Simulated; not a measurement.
Antifluorite Na2Se, treated with PBEsol (PAW).

Numerical settings: plane-wave cutoff 520 eV, 8×8×8 k mesh, Fermi–Dirac smearing 0.01 eV, scalar-relativistic PAW data made under PBE.

The direct gap at Γ against volume; x = 100 ln(V/25.879 Å³). One gap is withheld.

```tsv
V (Å³/atom)	x	gap (eV)
24.327	-6.18	2.170
24.844	-4.08	2.110
25.362	-2.02	2.053
25.879	0.00	1.999
26.397	1.98	1.947
26.914	3.92	1.897
27.432	5.83	?
```

Problem. Fit a straight line to the rows shown, give the volume deformation potential and predict the withheld gap.

Solution. Means of the 6 rows: x̄ = -1.063, ȳ = 2.0293 eV. Σ(x − x̄)(y − ȳ) = -1.9280 and Σ(x − x̄)² = 71.422, so the slope is -0.0270 eV per unit of x, and dE_g/d ln V = -2.7 eV. At x = 5.83: 2.0293 + (-0.0270) × (5.83 − (-1.063)) = 1.843 eV. The run gives 1.849 eV, 0.006 eV above the line, as the curve bends the same way over all rows.

Spin–orbit coupling is not included.
